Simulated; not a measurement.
# C4H10O2: geometry at several levels

The task, for C4H10O2: geometry at several levels.

Computed with an electronic-structure code (the levels named in each step, unless a step's input says otherwise).

## (1) Starting point

Bond lengths (14 of 15 bonds, heavy atoms first): C1–O2 1.403 Å, O2–C3 1.410 Å, C3–C4 1.534 Å, C4–O5 1.404 Å, O5–C6 1.409 Å, C1–H7 1.088 Å, C1–H8 1.098 Å, C1–H9 1.097 Å, C3–H10 1.101 Å, C3–H11 1.101 Å, C4–H12 1.099 Å, C4–H13 1.093 Å, C6–H14 1.088 Å, C6–H15 1.093 Å. Angles (14 of 26 angles, heavy atoms first): C1–O2–C3 113.0°, O2–C3–C4 109.7°, C3–C4–O5 114.1°, C4–O5–C6 114.1°, O2–C1–H7 106.7°, O2–C1–H8 111.3°, O2–C1–H9 111.3°, O2–C3–H10 110.4°, O2–C3–H11 109.7°, C4–C3–H10 109.4°, C4–C3–H11 109.3°, C3–C4–H12 108.3°, C3–C4–H13 109.1°, O5–C4–H12 110.7°.

Coordinates:

```xyz
16

C    -2.3133    0.9507   -0.6025
O    -1.0057    0.4485   -0.6812
C    -0.7843   -0.6500    0.1754
C     0.6484   -1.1670   -0.0060
O     1.6004   -0.5030    0.7831
C     1.8954    0.8053    0.3505
H    -2.3718    1.7808   -1.3034
H    -3.0506    0.1860   -0.8786
H    -2.5432    1.3081    0.4094
H    -0.9375   -0.3561    1.2251
H    -1.4955   -1.4563   -0.0632
H     0.9084   -1.0947   -1.0717
H     0.6937   -2.2119    0.3100
H     2.6540    1.1864    1.0312
H     1.0136    1.4506    0.3797
H     2.2885    0.7976   -0.6729
```

## (2) A rough first relaxation, PBE-D4/def2-SVP

This run stands in another session on the same molecule. It ended at:

```xyz
16

C    -2.3001    0.9785   -0.5557
O    -0.9894    0.4748   -0.6303
C    -0.8092   -0.7060    0.1270
C     0.6428   -1.1618    0.0611
O     1.5380   -0.4129    0.8524
C     1.9145    0.8353    0.3057
H    -2.3517    1.8865   -1.1885
H    -3.0563    0.2427   -0.9287
H    -2.5880    1.2560    0.4891
H    -1.0889   -0.5411    1.1992
H    -1.4686   -1.5271   -0.2612
H     0.9637   -1.1795   -1.0116
H     0.6889   -2.2036    0.4442
H     2.6970    1.2582    0.9668
H     1.0650    1.5508    0.2372
H     2.3428    0.7245   -0.7217
```

## (3) Relaxation, HF/STO-3G

The input, input.yaml:

```yaml
crystal:
  periodic: [false, false, false]
  atoms:
    - { symbol: C, position_ang: [-2.30007786, 0.97851124, -0.5556825] }
    - { symbol: O, position_ang: [-0.98940251, 0.47483078, -0.63029056] }
    - { symbol: C, position_ang: [-0.80924072, -0.70600407, 0.12700304] }
    - { symbol: C, position_ang: [0.64284619, -1.16178668, 0.06112559] }
    - { symbol: O, position_ang: [1.53795442, -0.41286182, 0.85238022] }
    - { symbol: C, position_ang: [1.91449226, 0.83527913, 0.30570627] }
    - { symbol: H, position_ang: [-2.35171668, 1.88648522, -1.1885109] }
    - { symbol: H, position_ang: [-3.0563005, 0.24266987, -0.92871635] }
    - { symbol: H, position_ang: [-2.58804426, 1.25598555, 0.4891169] }
    - { symbol: H, position_ang: [-1.08887683, -0.54111522, 1.19922412] }
    - { symbol: H, position_ang: [-1.46861295, -1.52709713, -0.26121342] }
    - { symbol: H, position_ang: [0.96370913, -1.17953016, -1.01160851] }
    - { symbol: H, position_ang: [0.68892165, -2.20360563, 0.44422775] }
    - { symbol: H, position_ang: [2.69702686, 1.25815018, 0.96681915] }
    - { symbol: H, position_ang: [1.06497848, 1.55077072, 0.23719768] }
    - { symbol: H, position_ang: [2.34276333, 0.724498, -0.72169847] }
basis:
  gaussian: { orbitals: STO-3G }
hamiltonian:
  xc: hf
relax:
  f_tol: 0.004
  max_steps: 150
```

Launch:

```bash
dft run input.yaml --threads 4 --pin off --max-ram 10240MiB --backend cpu --events-out ev --progress --plain --runs-dir out
```

Log (excerpt; [...] marks lines left out):

```text
Warning: RAYON_NUM_THREADS=4 ignored (pool sized by the plan → 4); use --threads N
[...]
Functional definition: HF
[...]
625 factors; integrals over basis functions are off by at most 1.4e-5 eV
[...]
mean field -8248.29826581 eV, -303.1193703711 hartree, gradient 7.9e-5 eV, S^2 0.000000; 0 other end points of the search recorded, 0 dependent functions left out
[...]
reference -8248.29826581 eV, -303.1193703711 hartree; 25, 25 occupied and 15, 15 virtual orbitals, 625 factors
relax step   1: F+E_penalty+E_count = -8248.29826581 eV  Δ(F+E_penalty+E_count) = +0.000e0 eV  max|allowed force component| = 2.291e0 eV/Å  Δτ_max = 0.0000 Å  (21 SCF iters, accepted)
[...]
relax step   3: F+E_penalty+E_count = -8248.49232039 eV  Δ(F+E_penalty+E_count) = -1.063e-2 eV  max|allowed force component| = 1.243e-1 eV/Å  Δτ_max = 0.0315 Å  (23 SCF iters, accepted)
[...]
relax step   5: F+E_penalty+E_count = -8248.49437883 eV  Δ(F+E_penalty+E_count) = -6.658e-4 eV  max|allowed force component| = 2.453e-2 eV/Å  Δτ_max = 0.0193 Å  (24 SCF iters, accepted)
[...]
relax step   7: F+E_penalty+E_count = -8248.49466628 eV  Δ(F+E_penalty+E_count) = -2.874e-4 eV  max|allowed force component| = 3.395e-3 eV/Å  Δτ_max = 0.0126 Å  (24 SCF iters, accepted)
[...]
relax step   9: F+E_penalty+E_count = -8248.49483082 eV  Δ(F+E_penalty+E_count) = -1.507e-5 eV  max|allowed force component| = 2.502e-3 eV/Å  Δτ_max = 0.0050 Å  (24 SCF iters, accepted)
[...]
Total energy: -8248.49483906 eV, -303.1265943048 hartree
Atom 0 at    -2.321874     0.972756    -0.566753 Å, force    -0.001249     0.001621    -0.000165 eV/Å
Atom 1 at    -0.971465     0.504237    -0.667544 Å, force    -0.000973    -0.002060     0.001689 eV/Å
Atom 2 at    -0.803453    -0.664192     0.150281 Å, force     0.003262     0.000020    -0.001397 eV/Å
Atom 3 at     0.661174    -1.175458     0.030912 Å, force    -0.001117     0.000167     0.000639 eV/Å
Atom 4 at     1.596386    -0.477964     0.866584 Å, force     0.000301    -0.000571     0.000349 eV/Å
Atom 5 at     1.911525     0.808505     0.314761 Å, force    -0.001091     0.000436    -0.000963 eV/Å
Atom 6 at    -2.411426     1.854708    -1.203542 Å, force    -0.000541     0.000232     0.000038 eV/Å
Atom 7 at    -3.042985     0.222936    -0.908118 Å, force     0.000425     0.000239    -0.000095 eV/Å
Atom 8 at    -2.583383     1.255799     0.458083 Å, force     0.000016    -0.000187    -0.000478 eV/Å
Atom 9 at    -1.025550    -0.449042     1.202615 Å, force    -0.000506     0.000449    -0.000485 eV/Å
Atom 10 at    -1.479764    -1.464228    -0.174642 Å, force    -0.000383     0.000477    -0.000049 eV/Å
Atom 11 at     0.960437    -1.150435    -1.023136 Å, force     0.000152     0.000045    -0.000061 eV/Å
Atom 12 at     0.681640    -2.217782     0.362542 Å, force     0.000953    -0.000003     0.000391 eV/Å
Atom 13 at     2.622056     1.283553     0.993740 Å, force     0.000252    -0.000177     0.000093 eV/Å
Atom 14 at     1.030173     1.448526     0.221567 Å, force     0.000548    -0.000645     0.000425 eV/Å
Atom 15 at     2.376930     0.723262    -0.672270 Å, force    -0.000048    -0.000043     0.000069 eV/Å
Dipole moment:    -0.309716    -0.007231    -0.084700 e Å
```

Wall time 6.7 s (4 threads of Arm Neoverse N1, shared host); peak memory 0.094 GiB.

Relaxation path:

| step | energy from step 1 (eV) | largest force component (eV/Å) |
| --- | --- | --- |
| 1 | 0.0000 | 2.2908 |
| 2 | -0.1834 | 0.5224 |
| 3 | -0.1941 | 0.1243 |
| 4 | -0.1954 | 0.0560 |
| 5 | -0.1961 | 0.0245 |
| 6 | -0.1954 | 0.0822 |
| 7 | -0.1964 | 0.0034 |
| 8 | -0.1966 | 0.0044 |
| 9 | -0.1966 | 0.0025 |
| 10 | -0.1966 | 0.0033 |

Step 1 is the start. Step 6 was tried and not accepted.

Before: Bond lengths (14 of 15 bonds, heavy atoms first): C1–O2 1.406 Å, O2–C3 1.414 Å, C3–C4 1.523 Å, C4–O5 1.410 Å, O5–C6 1.414 Å, C1–H7 1.108 Å, C1–H8 1.119 Å, C1–H9 1.119 Å, C3–H10 1.120 Å, C3–H11 1.122 Å, C4–H12 1.120 Å, C4–H13 1.111 Å, C6–H14 1.108 Å, C6–H15 1.113 Å. Angles (14 of 26 angles, heavy atoms first): C1–O2–C3 112.9°, O2–C3–C4 110.4°, C3–C4–O5 115.0°, C4–O5–C6 114.9°, O2–C1–H7 107.9°, O2–C1–H8 112.1°, O2–C1–H9 112.2°, O2–C3–H10 111.0°, O2–C3–H11 110.5°, C4–C3–H10 108.9°, C4–C3–H11 109.0°, C3–C4–H12 108.6°, C3–C4–H13 107.8°, O5–C4–H12 111.4°.

After: Bond lengths (14 of 15 bonds, heavy atoms first): C1–O2 1.433 Å, O2–C3 1.436 Å, C3–C4 1.556 Å, C4–O5 1.435 Å, O5–C6 1.435 Å, C1–H7 1.091 Å, C1–H8 1.095 Å, C1–H9 1.095 Å, C3–H10 1.097 Å, C3–H11 1.097 Å, C4–H12 1.096 Å, C4–H13 1.094 Å, C6–H14 1.092 Å, C6–H15 1.093 Å. Angles (14 of 26 angles, heavy atoms first): C1–O2–C3 109.6°, O2–C3–C4 109.5°, C3–C4–O5 114.1°, C4–O5–C6 110.8°, O2–C1–H7 107.5°, O2–C1–H8 112.0°, O2–C1–H9 112.1°, O2–C3–H10 111.3°, O2–C3–H11 110.6°, C4–C3–H10 109.2°, C4–C3–H11 108.5°, C3–C4–H12 108.9°, C3–C4–H13 107.9°, O5–C4–H12 111.8°.

## (4) Relaxation, HF/6-31G*

input.yaml, as its differences from that of step 3:

```diff
@@ -20,3 +20,3 @@
 basis:
-  gaussian: { orbitals: STO-3G }
+  gaussian: { orbitals: "6-31G*" }
 hamiltonian:
```

Launch:

```bash
dft run input.yaml --threads 4 --pin off --max-ram 10240MiB --backend cpu --events-out ev --progress --plain --runs-dir out
```

Log:

```text
Warning: RAYON_NUM_THREADS=4 ignored (pool sized by the plan → 4); use --threads N
The last accepted step is kept in <dir> (removed where the run ends without a failure and the disk answers)
Engine: dft, aarch64-unknown-linux-gnu
[... 1 set-up line as earlier in the session ...]
  exchange = exact_x
  correlation = 0
1285 factors; integrals over basis functions are off by at most 4.0e-4 eV
mean field evaluation 1: about -8350.0230 eV, gradient 3.5e1 eV
mean field evaluation 2: about -8350.1391 eV, gradient 3.5e1 eV
mean field evaluation 4: about -8353.0345 eV, gradient 5.0e0 eV
mean field evaluation 8: about -8353.0895 eV, gradient 1.2e-1 eV
mean field -8353.08956330 eV, -306.9703795237 hartree, gradient 2.6e-5 eV, S^2 0.000000; 0 other end points of the search recorded, 0 dependent functions left out
the calculation of the forces begins
reference -8353.08956330 eV, -306.9703795237 hartree; 25, 25 occupied and 85, 85 virtual orbitals, 1285 factors
relax step   1: F+E_penalty+E_count = -8353.08956330 eV  Δ(F+E_penalty+E_count) = +0.000e0 eV  max|allowed force component| = 1.044e0 eV/Å  Δτ_max = 0.0000 Å  (32 SCF iters, accepted)
these checks for a lower state are left out or cut short: starts, cluster_reference, orbital_swaps, neighbouring_geometries, increment
1285 factors; integrals over basis functions are off by at most 3.7e-4 eV
mean field evaluation 16: about -8353.2730 eV, gradient 1.8e-4 eV
mean field -8353.27302461 eV, -306.9771216026 hartree, gradient 2.5e-5 eV, S^2 0.000000; 0 other end points of the search recorded, 0 dependent functions left out
the calculation of the forces begins
reference -8353.27302461 eV, -306.9771216026 hartree; 25, 25 occupied and 85, 85 virtual orbitals, 1285 factors
relax step   2: F+E_penalty+E_count = -8353.27302461 eV  Δ(F+E_penalty+E_count) = -1.835e-1 eV  max|allowed force component| = 2.479e-1 eV/Å  Δτ_max = 0.0458 Å  (31 SCF iters, accepted)
these checks for a lower state are left out or cut short: starts, cluster_reference, orbital_swaps, neighbouring_geometries, increment
1285 factors; integrals over basis functions are off by at most 3.6e-4 eV
mean field -8353.28385558 eV, -306.9775196335 hartree, gradient 2.4e-5 eV, S^2 0.000000; 0 other end points of the search recorded, 0 dependent functions left out
the calculation of the forces begins
reference -8353.28385558 eV, -306.9775196335 hartree; 25, 25 occupied and 85, 85 virtual orbitals, 1285 factors
relax step   3: F+E_penalty+E_count = -8353.28385558 eV  Δ(F+E_penalty+E_count) = -1.083e-2 eV  max|allowed force component| = 4.965e-2 eV/Å  Δτ_max = 0.0186 Å  (31 SCF iters, accepted)
these checks for a lower state are left out or cut short: starts, cluster_reference, orbital_swaps, neighbouring_geometries, increment
1285 factors; integrals over basis functions are off by at most 3.6e-4 eV
mean field evaluation 32: about -8353.2843 eV, gradient 1.1e-5 eV
mean field -8353.28431535 eV, -306.9775365295 hartree, gradient 1.1e-5 eV, S^2 0.000000; 0 other end points of the search recorded, 0 dependent functions left out
the calculation of the forces begins
reference -8353.28431535 eV, -306.9775365295 hartree; 25, 25 occupied and 85, 85 virtual orbitals, 1285 factors
relax step   4: F+E_penalty+E_count = -8353.28431535 eV  Δ(F+E_penalty+E_count) = -4.598e-4 eV  max|allowed force component| = 2.239e-2 eV/Å  Δτ_max = 0.0108 Å  (25 SCF iters, accepted)
these checks for a lower state are left out or cut short: starts, cluster_reference, orbital_swaps, neighbouring_geometries, increment
1285 factors; integrals over basis functions are off by at most 3.6e-4 eV
mean field -8353.28463563 eV, -306.9775482995 hartree, gradient 2.3e-5 eV, S^2 0.000000; 0 other end points of the search recorded, 0 dependent functions left out
the calculation of the forces begins
reference -8353.28463563 eV, -306.9775482995 hartree; 25, 25 occupied and 85, 85 virtual orbitals, 1285 factors
relax step   5: F+E_penalty+E_count = -8353.28463563 eV  Δ(F+E_penalty+E_count) = -3.203e-4 eV  max|allowed force component| = 1.399e-2 eV/Å  Δτ_max = 0.0199 Å  (31 SCF iters, accepted)
these checks for a lower state are left out or cut short: starts, cluster_reference, orbital_swaps, neighbouring_geometries, increment
1285 factors; integrals over basis functions are off by at most 3.6e-4 eV
mean field -8353.28485058 eV, -306.9775561992 hartree, gradient 2.3e-5 eV, S^2 0.000000; 0 other end points of the search recorded, 0 dependent functions left out
the calculation of the forces begins
reference -8353.28485058 eV, -306.9775561992 hartree; 25, 25 occupied and 85, 85 virtual orbitals, 1285 factors
relax step   6: F+E_penalty+E_count = -8353.28485058 eV  Δ(F+E_penalty+E_count) = -2.150e-4 eV  max|allowed force component| = 1.981e-2 eV/Å  Δτ_max = 0.0250 Å  (31 SCF iters, accepted)
these checks for a lower state are left out or cut short: starts, cluster_reference, orbital_swaps, neighbouring_geometries, increment
1285 factors; integrals over basis functions are off by at most 3.6e-4 eV
mean field -8353.28498520 eV, -306.9775611461 hartree, gradient 2.3e-5 eV, S^2 0.000000; 0 other end points of the search recorded, 0 dependent functions left out
the calculation of the forces begins
reference -8353.28498520 eV, -306.9775611461 hartree; 25, 25 occupied and 85, 85 virtual orbitals, 1285 factors
relax step   7: F+E_penalty+E_count = -8353.28498520 eV  Δ(F+E_penalty+E_count) = -1.346e-4 eV  max|allowed force component| = 1.539e-2 eV/Å  Δτ_max = 0.0263 Å  (31 SCF iters, accepted)
these checks for a lower state are left out or cut short: starts, cluster_reference, orbital_swaps, neighbouring_geometries, increment
1285 factors; integrals over basis functions are off by at most 3.6e-4 eV
mean field -8353.28507373 eV, -306.9775643997 hartree, gradient 2.3e-5 eV, S^2 0.000000; 0 other end points of the search recorded, 0 dependent functions left out
the calculation of the forces begins
reference -8353.28507373 eV, -306.9775643997 hartree; 25, 25 occupied and 85, 85 virtual orbitals, 1285 factors
relax step   8: F+E_penalty+E_count = -8353.28507373 eV  Δ(F+E_penalty+E_count) = -8.854e-5 eV  max|allowed force component| = 1.547e-2 eV/Å  Δτ_max = 0.0264 Å  (30 SCF iters, accepted)
these checks for a lower state are left out or cut short: starts, cluster_reference, orbital_swaps, neighbouring_geometries, increment
1285 factors; integrals over basis functions are off by at most 3.6e-4 eV
mean field evaluation 64: about -8353.2851 eV, gradient 1.7e-4 eV
mean field -8353.28511968 eV, -306.9775660884 hartree, gradient 2.3e-5 eV, S^2 0.000000; 0 other end points of the search recorded, 0 dependent functions left out
the calculation of the forces begins
reference -8353.28511968 eV, -306.9775660884 hartree; 25, 25 occupied and 85, 85 virtual orbitals, 1285 factors
relax step   9: F+E_penalty+E_count = -8353.28511968 eV  Δ(F+E_penalty+E_count) = -4.595e-5 eV  max|allowed force component| = 1.711e-2 eV/Å  Δτ_max = 0.0240 Å  (31 SCF iters, accepted)
these checks for a lower state are left out or cut short: starts, cluster_reference, orbital_swaps, neighbouring_geometries, increment
1285 factors; integrals over basis functions are off by at most 3.6e-4 eV
mean field -8353.28513693 eV, -306.9775667223 hartree, gradient 1.8e-5 eV, S^2 0.000000; 0 other end points of the search recorded, 0 dependent functions left out
the calculation of the forces begins
reference -8353.28513693 eV, -306.9775667223 hartree; 25, 25 occupied and 85, 85 virtual orbitals, 1285 factors
relax step  10: F+E_penalty+E_count = -8353.28513693 eV  Δ(F+E_penalty+E_count) = -1.725e-5 eV  max|allowed force component| = 1.290e-2 eV/Å  Δτ_max = 0.0107 Å  (23 SCF iters, accepted)
these checks for a lower state are left out or cut short: starts, cluster_reference, orbital_swaps, neighbouring_geometries, increment
1285 factors; integrals over basis functions are off by at most 3.6e-4 eV
mean field -8353.28514541 eV, -306.9775670337 hartree, gradient 2.2e-5 eV, S^2 0.000000; 0 other end points of the search recorded, 0 dependent functions left out
the calculation of the forces begins
reference -8353.28514541 eV, -306.9775670337 hartree; 25, 25 occupied and 85, 85 virtual orbitals, 1285 factors
relax step  11: F+E_penalty+E_count = -8353.28514541 eV  Δ(F+E_penalty+E_count) = -8.475e-6 eV  max|allowed force component| = 4.809e-3 eV/Å  Δτ_max = 0.0033 Å  (23 SCF iters, accepted)
these checks for a lower state are left out or cut short: starts, cluster_reference, orbital_swaps, neighbouring_geometries, increment
1285 factors; integrals over basis functions are off by at most 3.6e-4 eV
mean field -8353.28514657 eV, -306.9775670764 hartree, gradient 5.5e-5 eV, S^2 0.000000; 0 other end points of the search recorded, 0 dependent functions left out
the calculation of the forces begins
reference -8353.28514657 eV, -306.9775670764 hartree; 25, 25 occupied and 85, 85 virtual orbitals, 1285 factors
relax step  12: F+E_penalty+E_count = -8353.28514657 eV  Δ(F+E_penalty+E_count) = -1.162e-6 eV  max|allowed force component| = 1.011e-3 eV/Å  Δτ_max = 0.0010 Å  (20 SCF iters, accepted)
1285 factors; integrals over basis functions are off by at most 3.6e-4 eV
mean field evaluation 96: about -8353.2851 eV, gradient 9.6e-6 eV
mean field -8353.28514657 eV, -306.9775670764 hartree, gradient 5.5e-5 eV, S^2 0.000000; 1 other end points of the search recorded, 0 dependent functions left out
the calculation of the forces begins
reference -8353.28514657 eV, -306.9775670764 hartree; 25, 25 occupied and 85, 85 virtual orbitals, 1285 factors
Total energy: -8353.28514657 eV, -306.9775670764 hartree
Atom 0 at    -2.332158     0.962697    -0.534871 Å, force     0.000129    -0.000374     0.000173 eV/Å
Atom 1 at    -1.027181     0.478595    -0.579130 Å, force     0.001011     0.000214    -0.000056 eV/Å
Atom 2 at    -0.832623    -0.706879     0.132835 Å, force    -0.000677     0.000474     0.000358 eV/Å
Atom 3 at     0.623204    -1.124897     0.061943 Å, force    -0.000064     0.000181    -0.000563 eV/Å
Atom 4 at     1.470124    -0.349997     0.854140 Å, force    -0.000413     0.000004    -0.000053 eV/Å
Atom 5 at     1.955619     0.829628     0.280417 Å, force     0.000028    -0.000266    -0.000074 eV/Å
Atom 6 at    -2.364682     1.870834    -1.120918 Å, force     0.000131    -0.000106     0.000042 eV/Å
Atom 7 at    -3.035590     0.246591    -0.955885 Å, force    -0.000138     0.000002    -0.000084 eV/Å
Atom 8 at    -2.638311     1.188841     0.484447 Å, force    -0.000000     0.000046     0.000081 eV/Å
Atom 9 at    -1.118548    -0.578307     1.175076 Å, force     0.000001    -0.000006     0.000324 eV/Å
Atom 10 at    -1.450922    -1.500444    -0.289292 Å, force     0.000357    -0.000561    -0.000024 eV/Å
Atom 11 at     0.948683    -1.121687    -0.976063 Å, force     0.000285     0.000022    -0.000231 eV/Å
Atom 12 at     0.701748    -2.140069     0.435123 Å, force    -0.000437     0.000160     0.000095 eV/Å
Atom 13 at     2.680432     1.239331     0.971242 Å, force     0.000057     0.000081     0.000052 eV/Å
Atom 14 at     1.168588     1.553208     0.112648 Å, force    -0.000341     0.000203    -0.000004 eV/Å
Atom 15 at     2.452038     0.627736    -0.666634 Å, force     0.000072    -0.000073    -0.000037 eV/Å
Dipole moment:    -0.319362    -0.011361    -0.143405 e Å
```

Run time: 21 s. Hardware: 4 threads of Arm Neoverse N1, shared host; peak memory 0.24 GiB.

Step by step:

```csv
step,E - E(step 1) (eV),largest force component (eV/Å)
1,0.0000,1.0440
2,-0.1835,0.2479
3,-0.1943,0.0496
4,-0.1948,0.0224
5,-0.1951,0.0140
6,-0.1953,0.0198
7,-0.1954,0.0154
8,-0.1955,0.0155
9,-0.1956,0.0171
10,-0.1956,0.0129
11,-0.1956,0.0048
12,-0.1956,0.0010
```

Step 1 is the start.

Before: Bond lengths (14 of 15 bonds, heavy atoms first): C1–O2 1.406 Å, O2–C3 1.414 Å, C3–C4 1.523 Å, C4–O5 1.410 Å, O5–C6 1.414 Å, C1–H7 1.108 Å, C1–H8 1.119 Å, C1–H9 1.119 Å, C3–H10 1.120 Å, C3–H11 1.122 Å, C4–H12 1.120 Å, C4–H13 1.111 Å, C6–H14 1.108 Å, C6–H15 1.113 Å. Angles (14 of 26 angles, heavy atoms first): C1–O2–C3 112.9°, O2–C3–C4 110.4°, C3–C4–O5 115.0°, C4–O5–C6 114.9°, O2–C1–H7 107.9°, O2–C1–H8 112.1°, O2–C1–H9 112.2°, O2–C3–H10 111.0°, O2–C3–H11 110.5°, C4–C3–H10 108.9°, C4–C3–H11 109.0°, C3–C4–H12 108.6°, C3–C4–H13 107.8°, O5–C4–H12 111.4°.

After: Bond lengths (14 of 15 bonds, heavy atoms first): C1–O2 1.393 Å, O2–C3 1.396 Å, C3–C4 1.516 Å, C4–O5 1.395 Å, O5–C6 1.399 Å, C1–H7 1.081 Å, C1–H8 1.089 Å, C1–H9 1.088 Å, C3–H10 1.088 Å, C3–H11 1.091 Å, C4–H12 1.088 Å, C4–H13 1.084 Å, C6–H14 1.082 Å, C6–H15 1.082 Å. Angles (14 of 26 angles, heavy atoms first): C1–O2–C3 114.2°, O2–C3–C4 110.1°, C3–C4–O5 113.8°, C4–O5–C6 116.5°, O2–C1–H7 107.6°, O2–C1–H8 111.4°, O2–C1–H9 111.5°, O2–C3–H10 110.6°, O2–C3–H11 110.0°, C4–C3–H10 109.2°, C4–C3–H11 109.0°, C3–C4–H12 109.3°, C3–C4–H13 108.2°, O5–C4–H12 111.0°.

(Continued in part 2 of 2.)
